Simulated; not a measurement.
System: C₇H₁₅, charge 0, multiplicity 2. It need not be the lowest isomer of its formula. SMILES: C(C)[C](CC)CC
Geometry from a B3LYP-D3(BJ)/def2-TZVP optimisation:
```
C
C 1 1.4931
H 2 1.0944 1 110.13
H 2 1.0958 3 106.48 1 119.30
C 1 1.4938 2 120.13 3 159.84
H 5 1.0936 1 109.71 2 -2.73
H 5 1.1007 6 106.02 1 -118.76
C 1 1.4952 2 119.29 3 -28.67
H 8 1.0940 1 110.02 2 -158.97
H 8 1.0985 9 106.12 1 -118.60
C 5 1.5374 6 109.04 7 -115.89
H 11 1.0915 5 111.13 6 178.16
H 11 1.0916 12 107.76 5 -121.61
H 11 1.0922 12 107.74 13 -116.63
C 8 1.5390 9 108.84 10 -116.05
H 15 1.0910 8 110.88 9 -61.27
H 15 1.0915 16 107.69 8 121.59
H 15 1.0925 16 108.28 17 116.39
C 2 1.5416 3 108.59 4 116.56
H 19 1.0915 2 110.88 3 -177.50
H 19 1.0917 20 107.81 2 121.47
H 19 1.0925 20 108.03 21 116.57
```
Charge 0, spin multiplicity 2.


Wanted: enthalpy of formation at 298 K (from the atomisation energy, B3LYP-D3(BJ)/def2-TZVP harmonic zero-point and thermal terms from the program, and the atoms' enthalpies of formation in the G2/97 table; no spin-orbit terms, and no core term in the frozen-core levels), in kcal/mol. Cores are frozen in the correlated levels unless marked. UHF or UKS for open shells. Spin-orbit coupling is left out. Non-relativistic. The coupled-cluster limit lacks core correlation, which all-electron functionals hold. CBS(X,Y): correlation extrapolated as X^-3; Hartree-Fock from the larger set. The bracket is a focal-point correction in the basis named.

```tsv
level	program	enthalpy of formation at 298 K (kcal/mol)
BLYP/def2-TZVPD	unnamed code	36.4
r2SCAN/def2-TZVPD	unnamed code	-2.4
CAM-B3LYP-D4/def2-TZVPD	unnamed code + dftd4	-9.0
wB97X-V/def2-TZVPD	unnamed code	0.3
```

### Question
Predict the RI-MP2/CBS(cc-pVTZ,cc-pVQZ)+[CCSD(T)-MP2]/cc-pVTZ result.

### Answer
2.3 kcal/mol, so wB97X-V/def2-TZVPD differs from it by -2.0 kcal/mol.
